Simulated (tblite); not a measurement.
Scan of CH₂, singlet (an excited state: the ground state is a triplet): map of symmetric stretch and bend. Scanned: C-H bond length and H-C-H angle.

Cartesian coordinates as functions of the variables (Å; names that start with a are angles):
```
C  0  0  0
H  r*sin(a/2)  0  r*cos(a/2)
H  -r*sin(a/2)  0  r*cos(a/2)
```

Method: GFN2-xTB, 300 K electronic temperature run with tblite.

Energy in kJ/mol above the lowest grid point; x is the C-H bond length (Å), y the H-C-H angle (°).

```csv
y \ x,0.94,1,1.05,1.11,1.17,1.22,1.28,1.33,1.39,1.44,1.50
180,138.6,91.9,82.5,95.7,126.9,161.9,210.8,255.0,310.2,356.8,412.2
170,137.9,90.6,80.9,93.5,124.1,158.5,206.4,249.5,302.7,346.4,395.6
160,135.2,86.4,75.3,86.1,114.6,146.8,191.6,231.4,279.3,317.6,360.6
150,129.5,77.8,64.2,71.6,96.2,124.9,164.9,200.4,243.6,278.9,320.3
140,120.2,64.2,46.8,49.7,69.9,95.2,131.7,164.9,206.4,241.2,282.9
130,108.8,48.2,27.4,26.8,43.9,67.1,101.6,133.7,174.5,209.4,251.8
120,100.9,36.6,12.9,9.2,23.8,45.3,78.2,109.5,149.9,184.9,227.8
110,101.4,33.1,6.7,0.0,12.1,31.9,63.3,93.8,133.6,168.5,211.6
100,113.0,40.7,11.2,1.3,10.8,28.7,58.3,87.7,126.6,160.9,203.8
90,139.0,62.1,29.1,15.6,21.9,37.6,64.9,92.6,129.9,163.3,205.1
80,182.6,100.4,63.4,45.5,47.8,60.5,84.7,110.1,144.9,176.5,216.4
70,247.4,158.9,117.0,93.6,90.8,99.5,119.3,141.4,172.5,201.3,238.2
```

Points that lie below all their neighbours on the grid: x = 1.11, y = 110 (0.0 kJ/mol).
